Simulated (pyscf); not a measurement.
Structures and frequencies: ωB97X-D3(BJ)/def2-SVP in PySCF.

Task: PBE/def2-TZVP puts the barrier of O=VH(F)–F (SMILES [O]=[VH]([F])[F]) + HF (SMILES F) -> O=V(F)(F)–F (SMILES [O]=[V]([F])([F])[F]) + H₂ (SMILES [H][H]) (four-centre exchange; singlet surface; H–V, F–H broken, F–V, H–H formed) at -2.1 kJ/mol and the reaction energy at -145.0 kJ/mol, from the separated reactants. What do r²SCAN/def2-TZVP, M06-2X/def2-TZVP, ωB97M-D3(BJ)/def2-TZVP give on the same structures?

Result: r²SCAN: ΔE‡ = -4.1 kJ/mol, ΔE = -153.0 kJ/mol; M06-2X: ΔE‡ = 41.0 kJ/mol, ΔE = -115.2 kJ/mol; ωB97M-D3(BJ): ΔE‡ = 38.6 kJ/mol, ΔE = -117.0 kJ/mol. PBE's barrier lies among them. Its reaction energy lies among theirs. At PBE, r²SCAN this geometry lies under the reactants; these are single points on another level's saddle, so they don't show where such a level's own saddle lies, or whether it has one. At the saddle there is also a short H–V contact that neither side keeps. One saddle was located; it need not be the lowest between these sides.
